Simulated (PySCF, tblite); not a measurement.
# C₆H₁₀: changes of charge, part 3 of 3

tblite 0.8.0 and PySCF 2.14.0. Atoms count from 0. Earlier steps stand in the parts before.

## (13) Harmonic vibrations (C₆H₁₀+ (doublet), C[C]=[C+]CCC): PBE0-D3(BJ)/def2-SVP

The job: settings as JSON, then the geometry in Å.

```
{"job": {"xc": "PBE0", "basis": "def2-SVP", "d3": "d3bj", "grid": 2, "kind": "hessian"}, "charge": 1, "multiplicity": 2}
C      3.009253     0.871645     0.369683
C      1.766246     0.378145    -0.113963
C      0.681168    -0.059009    -0.561606
C     -0.543071    -0.577594    -1.056903
C     -1.837578    -0.109679    -0.385705
C     -1.884336    -0.359754     1.111720
H      3.392674     1.626125    -0.349498
H      3.764401     0.061298     0.353251
H      2.932698     1.318505     1.371725
H     -0.418767    -1.687733    -0.945234
H     -0.541167    -0.473880    -2.163368
H     -1.967089     0.962895    -0.605709
H     -2.660419    -0.632759    -0.895307
H     -2.835371    -0.001740     1.529302
H     -1.804418    -1.432409     1.346333
H     -1.077965     0.172178     1.641469
```

Standard output:

```text
coarse grid: 12720 points
cycle   1  E = -233.7559954035  dE =  7.611e-01  |g| = 2.176e-01  |ddm| = 2.852e+00
cycle   2  E = -233.7413568025  dE =  1.464e-02  |g| = 2.642e-01  |ddm| = 7.018e-01
cycle   3  E = -233.7831922020  dE = -4.184e-02  |g| = 4.812e-02  |ddm| = 3.368e-01
cycle   4  E = -233.7842407336  dE = -1.049e-03  |g| = 2.450e-02  |ddm| = 6.813e-02
cycle   5  E = -233.7845500204  dE = -3.093e-04  |g| = 9.082e-03  |ddm| = 3.071e-02
cycle   6  E = -233.7845965869  dE = -4.657e-05  |g| = 4.565e-03  |ddm| = 1.199e-02
cycle   7  E = -233.7846107907  dE = -1.420e-05  |g| = 1.029e-03  |ddm| = 6.032e-03
cycle   8  E = -233.7846138367  dE = -3.046e-06  |g| = 5.100e-04  |ddm| = 3.764e-03
final grid: 120968 points
cycle   9  E = -233.8204323607  dE = -2.554e-05  |g| = 4.942e-03  |ddm| = 1.986e-02
cycle  10  E = -233.8204314575  dE =  9.032e-07  |g| = 5.362e-03  |ddm| = 9.638e-03
cycle  11  E = -233.8204466445  dE = -1.519e-05  |g| = 6.051e-04  |ddm| = 5.103e-03
cycle  12  E = -233.8204472278  dE = -5.833e-07  |g| = 2.846e-04  |ddm| = 1.096e-03
cycle  13  E = -233.8204478211  dE = -5.933e-07  |g| = 2.602e-04  |ddm| = 1.318e-03
cycle  14  E = -233.8204486382  dE = -8.172e-07  |g| = 2.344e-04  |ddm| = 1.954e-03
cycle  15  E = -233.8204506031  dE = -1.965e-06  |g| = 1.690e-04  |ddm| = 5.818e-03
cycle  16  E = -233.8204522460  dE = -1.643e-06  |g| = 9.108e-05  |ddm| = 8.821e-03
cycle  17  E = -233.8204524366  dE = -1.907e-07  |g| = 4.526e-05  |ddm| = 2.766e-03
cycle  18  E = -233.8204524760  dE = -3.933e-08  |g| = 2.099e-05  |ddm| = 1.335e-03
cycle  19  E = -233.8204524804  dE = -4.402e-09  |g| = 9.035e-06  |ddm| = 4.866e-04
cycle  20  E = -233.8204524807  dE = -3.239e-10  |g| = 5.608e-06  |ddm| = 9.576e-05
cycle  21  E = -233.8204524808  dE = -4.906e-11  |g| = 3.117e-06  |ddm| = 2.211e-05
converged SCF energy = -233.8204524808

mode    cm-1
  1     -28.1
  2      42.6
  3     105.5
  4     188.7
  5     240.5
  6     278.8
  7     348.4
  8     378.5
  9     453.0
 10     542.2
 11     714.7
 12     805.0
 13     846.6
 14     894.1
 15     975.7
 16    1001.7
 17    1040.9
 18    1075.8
 19    1133.6
 20    1176.9
 21    1215.8
 22    1276.7
 23    1291.3
 24    1303.0
 25    1341.8
 26    1361.8
 27    1401.6
 28    1412.7
 29    1454.3
 30    1467.6
 31    1471.7
 32    2241.9
 33    2887.7
 34    2991.3
 35    2996.0
 36    3059.5
 37    3061.5
 38    3081.2
 39    3138.5
 40    3159.2
 41    3169.7
 42    3177.4
ZPE 360.279  H(298)-E 385.196  G(298)-E 273.580 kJ/mol  S 374.36 J/(mol K)
```

Wall time 12 min (1 thread of Arm Neoverse V2, shared host); peak memory 2.1 GiB.

Zero-point energy 360.28 kJ/mol (xTB gave 351.61). The log holds an imaginary mode, so this geometry is no minimum and the value is not that of one.

## (14) Single point (C₆H₁₀): wB97X-D3(BJ)/ma-def2-TZVP

Geometry: PBE0-D3(BJ)/def2-SVP, that of another charge or spin state.

Settings changed since step 13:

```diff
@@ -1,2 +1,2 @@
-{"job": {"xc": "PBE0", "basis": "def2-SVP", "d3": "d3bj", "grid": 2, "kind": "hessian"}, "charge": 1, "multiplicity": 2}
+{"job": {"kind": "sp", "xc": "wB97X", "basis": "ma-def2-TZVP", "d3": "d3bj", "grid": 2}, "charge": 0, "multiplicity": 1}
 C      3.009253     0.871645     0.369683
```

Standard output:

```text
coarse grid: 12720 points
cycle   1  E = -234.8002285642  dE =  7.654e-01  |g| = 2.760e-01  |ddm| = 3.732e+00
cycle   2  E = -234.8198873748  dE = -1.966e-02  |g| = 1.374e-01  |ddm| = 1.596e+00
cycle   3  E = -234.8243247132  dE = -4.437e-03  |g| = 3.801e-02  |ddm| = 3.235e-01
cycle   4  E = -234.8247081082  dE = -3.834e-04  |g| = 1.226e-02  |ddm| = 1.464e-01
cycle   5  E = -234.8247371775  dE = -2.907e-05  |g| = 5.920e-03  |ddm| = 2.587e-02
cycle   6  E = -234.8247456228  dE = -8.445e-06  |g| = 1.162e-03  |ddm| = 9.858e-03
final grid: 120968 points
cycle   7  E = -234.8050957195  dE = -4.914e-05  |g| = 2.764e-03  |ddm| = 2.970e-01
cycle   8  E = -234.8050965664  dE = -8.468e-07  |g| = 2.069e-03  |ddm| = 1.904e-02
cycle   9  E = -234.8050974510  dE = -8.847e-07  |g| = 6.338e-04  |ddm| = 3.288e-03
cycle  10  E = -234.8050975278  dE = -7.680e-08  |g| = 2.942e-04  |ddm| = 1.321e-03
cycle  11  E = -234.8050975490  dE = -2.119e-08  |g| = 2.554e-05  |ddm| = 5.546e-04
cycle  12  E = -234.8050975494  dE = -3.799e-10  |g| = 1.125e-05  |ddm| = 1.782e-04
converged SCF energy = -234.8050975494
```

It took 14 s on 1 thread of Arm Neoverse V2, shared host; peak memory 1.1 GiB.

## (15) Single point (C6H10+ (doublet), C[C]=[C+]CCC): wB97X-D3(BJ)/ma-def2-TZVP

Geometry: PBE0-D3(BJ)/def2-SVP.

Settings changed since step 14:

```diff
@@ -1,2 +1,2 @@
-{"job": {"kind": "sp", "xc": "wB97X", "basis": "ma-def2-TZVP", "d3": "d3bj", "grid": 2}, "charge": 0, "multiplicity": 1}
+{"job": {"kind": "sp", "xc": "wB97X", "basis": "ma-def2-TZVP", "d3": "d3bj", "grid": 2}, "charge": 1, "multiplicity": 2}
 C      3.009253     0.871645     0.369683
```

Standard output:

```text
final grid: 120968 points
cycle   1  E = -234.4597314082  dE = -3.253e-02  |g| = 1.752e-01  |ddm| = 1.081e+00
cycle   2  E = -234.4690607850  dE = -9.329e-03  |g| = 1.211e-01  |ddm| = 6.462e-01
cycle   3  E = -234.4766971414  dE = -7.636e-03  |g| = 1.072e-02  |ddm| = 2.322e-01
cycle   4  E = -234.4768087389  dE = -1.116e-04  |g| = 5.470e-03  |ddm| = 2.496e-02
cycle   5  E = -234.4768595248  dE = -5.079e-05  |g| = 2.098e-03  |ddm| = 2.128e-02
cycle   6  E = -234.4768691985  dE = -9.674e-06  |g| = 1.240e-03  |ddm| = 6.495e-03
cycle   7  E = -234.4768726706  dE = -3.472e-06  |g| = 4.785e-04  |ddm| = 5.426e-03
cycle   8  E = -234.4768732488  dE = -5.783e-07  |g| = 1.741e-04  |ddm| = 2.924e-03
cycle   9  E = -234.4768733348  dE = -8.592e-08  |g| = 9.088e-05  |ddm| = 7.650e-04
cycle  10  E = -234.4768733625  dE = -2.774e-08  |g| = 5.930e-05  |ddm| = 3.019e-04
cycle  11  E = -234.4768733885  dE = -2.604e-08  |g| = 4.562e-05  |ddm| = 3.304e-04
cycle  12  E = -234.4768734082  dE = -1.971e-08  |g| = 4.262e-05  |ddm| = 2.134e-04
cycle  13  E = -234.4768734333  dE = -2.504e-08  |g| = 3.975e-05  |ddm| = 2.813e-04
cycle  14  E = -234.4768734810  dE = -4.776e-08  |g| = 3.521e-05  |ddm| = 6.011e-04
cycle  15  E = -234.4768735422  dE = -6.115e-08  |g| = 2.817e-05  |ddm| = 9.495e-04
cycle  16  E = -234.4768735838  dE = -4.164e-08  |g| = 2.248e-05  |ddm| = 9.065e-04
cycle  17  E = -234.4768736098  dE = -2.593e-08  |g| = 1.398e-05  |ddm| = 9.086e-04
cycle  18  E = -234.4768736186  dE = -8.861e-09  |g| = 6.523e-06  |ddm| = 6.908e-04
converged SCF energy = -234.4768736186
```

It took 41 s on 1 thread of Arm Neoverse V2, shared host; peak memory 1.4 GiB.

## (16) Single point (C6H10): wB97X-D3(BJ)/ma-def2-TZVP in N,N-dimethylformamide

Geometry: PBE0-D3(BJ)/def2-SVP.

The job: settings as JSON, then the geometry in Å.

```
{"job": {"kind": "sp", "xc": "wB97X", "basis": "ma-def2-TZVP", "d3": "d3bj", "grid": 2, "solvent": "N,N-dimethylformamide"}, "charge": 0, "multiplicity": 1}
C      3.062533     0.575788     0.398139
C      1.777235     0.111830    -0.100365
C      0.709571    -0.281594    -0.520102
C     -0.588316    -0.732924    -1.011880
C     -1.771698     0.072308    -0.462701
C     -1.921124    -0.023238     1.045818
H      3.469611     1.382321    -0.231948
H      3.802012    -0.240443     0.414643
H      2.975556     0.966509     1.424347
H     -0.720137    -1.799474    -0.754217
H     -0.590678    -0.686545    -2.114483
H     -1.651343     1.126882    -0.761635
H     -2.689705    -0.287470    -0.956776
H     -2.769964     0.578447     1.403835
H     -2.090717    -1.064080     1.365261
H     -1.013035     0.335659     1.554072
```

Standard output:

```text
final grid: 120968 points
cycle   1  E = -234.8209918237  dE = -4.775e-04  |g| = 1.148e-02  |ddm| = 3.761e-01
cycle   2  E = -234.8210418007  dE = -4.998e-05  |g| = 6.022e-03  |ddm| = 1.071e-01
cycle   3  E = -234.8210524571  dE = -1.066e-05  |g| = 1.608e-03  |ddm| = 2.149e-02
cycle   4  E = -234.8210540448  dE = -1.588e-06  |g| = 1.089e-03  |ddm| = 1.852e-02
cycle   5  E = -234.8210543611  dE = -3.164e-07  |g| = 1.961e-04  |ddm| = 3.909e-03
cycle   6  E = -234.8210543754  dE = -1.422e-08  |g| = 5.834e-05  |ddm| = 1.340e-03
cycle   7  E = -234.8210543769  dE = -1.543e-09  |g| = 1.495e-05  |ddm| = 5.564e-04
converged SCF energy = -234.8210543769
```

Run time: 13 s. Hardware: 1 thread of Arm Neoverse V2, shared host; peak memory 1.4 GiB.

## (17) Single point (C6H10+ (doublet), C[C]=[C+]CCC): wB97X-D3(BJ)/ma-def2-TZVP in N,N-dimethylformamide

Geometry: PBE0-D3(BJ)/def2-SVP.

The job: settings as JSON, then the geometry in Å.

```
{"job": {"kind": "sp", "xc": "wB97X", "basis": "ma-def2-TZVP", "d3": "d3bj", "grid": 2, "solvent": "N,N-dimethylformamide"}, "charge": 1, "multiplicity": 2}
C      3.009253     0.871645     0.369683
C      1.766246     0.378145    -0.113963
C      0.681168    -0.059009    -0.561606
C     -0.543071    -0.577594    -1.056903
C     -1.837578    -0.109679    -0.385705
C     -1.884336    -0.359754     1.111720
H      3.392674     1.626125    -0.349498
H      3.764401     0.061298     0.353251
H      2.932698     1.318505     1.371725
H     -0.418767    -1.687733    -0.945234
H     -0.541167    -0.473880    -2.163368
H     -1.967089     0.962895    -0.605709
H     -2.660419    -0.632759    -0.895307
H     -2.835371    -0.001740     1.529302
H     -1.804418    -1.432409     1.346333
H     -1.077965     0.172178     1.641469
```

Standard output:

```text
final grid: 120968 points
cycle   1  E = -234.5621727263  dE = -1.049e-03  |g| = 9.598e-03  |ddm| = 5.328e-01
cycle   2  E = -234.5622781190  dE = -1.054e-04  |g| = 3.858e-03  |ddm| = 1.411e-01
cycle   3  E = -234.5622945218  dE = -1.640e-05  |g| = 1.694e-03  |ddm| = 3.492e-02
cycle   4  E = -234.5622994952  dE = -4.973e-06  |g| = 5.320e-04  |ddm| = 1.943e-02
cycle   5  E = -234.5623001480  dE = -6.528e-07  |g| = 2.708e-04  |ddm| = 1.854e-03
cycle   6  E = -234.5623004877  dE = -3.397e-07  |g| = 1.581e-04  |ddm| = 2.012e-03
cycle   7  E = -234.5623006351  dE = -1.474e-07  |g| = 1.026e-04  |ddm| = 8.865e-04
cycle   8  E = -234.5623007005  dE = -6.543e-08  |g| = 9.227e-05  |ddm| = 3.914e-04
cycle   9  E = -234.5623007669  dE = -6.637e-08  |g| = 8.582e-05  |ddm| = 3.707e-04
cycle  10  E = -234.5623008882  dE = -1.213e-07  |g| = 7.944e-05  |ddm| = 6.274e-04
cycle  11  E = -234.5623011220  dE = -2.338e-07  |g| = 6.646e-05  |ddm| = 1.391e-03
cycle  12  E = -234.5623014231  dE = -3.012e-07  |g| = 4.296e-05  |ddm| = 2.579e-03
cycle  13  E = -234.5623015372  dE = -1.140e-07  |g| = 2.596e-05  |ddm| = 1.830e-03
cycle  14  E = -234.5623015653  dE = -2.815e-08  |g| = 1.388e-05  |ddm| = 1.044e-03
cycle  15  E = -234.5623015685  dE = -3.213e-09  |g| = 7.299e-06  |ddm| = 3.364e-04
converged SCF energy = -234.5623015685
```

Run time: 36 s. Hardware: 1 thread of Arm Neoverse V2, shared host; peak memory 1.4 GiB.

## (18) Changes of charge: wB97X-D3(BJ)/ma-def2-TZVP

This step combines the energies above: geometries from PBE0-D3(BJ)/def2-SVP, zero-point and thermal terms from PBE0-D3(BJ)/def2-SVP.

The job: settings as JSON, then the geometry in Å.

```
{"job": {"kind": "rx", "dirs": [1], "geom": {"xc": "PBE0", "basis": "def2-SVP", "d3": "d3bj", "grid": 1}, "hess": 1, "level": {"xc": "wB97X", "basis": "ma-def2-TZVP", "d3": "d3bj", "solvents": ["N,N-dimethylformamide"]}}, "charge": 0, "multiplicity": 1}
C      3.062533     0.575788     0.398139
C      1.777235     0.111830    -0.100365
C      0.709571    -0.281594    -0.520102
C     -0.588316    -0.732924    -1.011880
C     -1.771698     0.072308    -0.462701
C     -1.921124    -0.023238     1.045818
H      3.469611     1.382321    -0.231948
H      3.802012    -0.240443     0.414643
H      2.975556     0.966509     1.424347
H     -0.720137    -1.799474    -0.754217
H     -0.590678    -0.686545    -2.114483
H     -1.651343     1.126882    -0.761635
H     -2.689705    -0.287470    -0.956776
H     -2.769964     0.578447     1.403835
H     -2.090717    -1.064080     1.365261
H     -1.013035     0.335659     1.554072
```

Output (the driver's rows laid out field by field):

```text
ionisation and electron attachment, wB97X-D3(BJ)/ma-def2-TZVP // PBE0-D3(BJ)/def2-SVP

row 1
  change                  oxidation
  charge                  1
  multiplicity            2
  vertical_ev             9.3484
  vertical_s2             0.752
  formula                 C6H10
  smiles                  C[C]=[C+]CCC
  kept                    yes
  pieces                  1
  point_group             C1
  adiabatic_electronic_ev 9.2378
  adiabatic_ev            9.1102
  free_energy_ev          9.0866
  s2                      0.753
  bonds_moved             2 3 1.459 1.419; 1 2 1.213 1.253; 0 1 1.455 1.422; 3 9 1.105 1.123
  spin_on                 1 C 0.437; 2 C 0.37
  charge_moved            2 C 0.284; 1 C 0.284; 9 H 0.086
  vertical_back_ev        8.9314
  relaxation_parent_ev    0.3063
  relaxation_ion_ev       0.1106
  reorganisation_ev       0.4169
  solution                solvent N,N-dimethylformamide, absolute_potential_v 6.8899, solvation_parent_kj -12.34, solvation_ion_kj -224.29
```

It took 29 min on 1 thread of Arm Neoverse V2, shared host; peak memory 1.4 GiB.

Energy taken up on oxidation, or given off on reduction (eV; adiabatic with zero-point energy):

```
                    change       product  vertical  adiabatic  free energy  reorganisation  ⟨S²⟩
oxidation (multiplicity 2)  C[C]=[C+]CCC      9.35       9.11         9.09            0.42  0.75
```

On oxidation to multiplicity 2 charge changes most on C2 (+0.28 e), C1 (+0.28 e), H9 (+0.09 e); the spin sits on C1 (0.44), C2 (0.37); the bond C2–C3 goes from 1.459 to 1.419 Å; the absolute potential is 6.89 V in N,N-dimethylformamide.

## (19) What came out

This closing draws on all 3 parts.

| quantity | value |
| --- | --- |
| strongest single infrared mode (GFN2-xTB) | 2966 cm⁻¹, 74 km/mol |
| zero-point energy (GFN2-xTB) | 87.5 kcal/mol |
| point group | C1 |
| rotational constants (main isotopes) | 7.79, 1.60, 1.41 GHz |
| ionisation energy (wB97X-D3(BJ)/ma-def2-TZVP) | vertical 9.35 eV, adiabatic 9.11 eV |

**Reading.** The lowest mode is imaginary (28i cm⁻¹), so the xTB geometry is not a minimum. The strongest single mode, at 2966 cm⁻¹, moves mainly H12. GFN2-xTB is a fitted tight-binding method: band positions and strengths are rough. Its intensities can rank the bands wrongly. The optimisation took 3 steps and gained 0.054 eV; among the close pairs (by a distance rule), C1–C2 changed most, from 1.198 to 1.213 Å (PBE0/def2-SVP). At wB97X-D3(BJ)/ma-def2-TZVP, relaxation with the zero-point term after oxidation moves the energy taken up from 9.35 eV (vertical) to 9.11 eV (adiabatic, with zero-point energy).
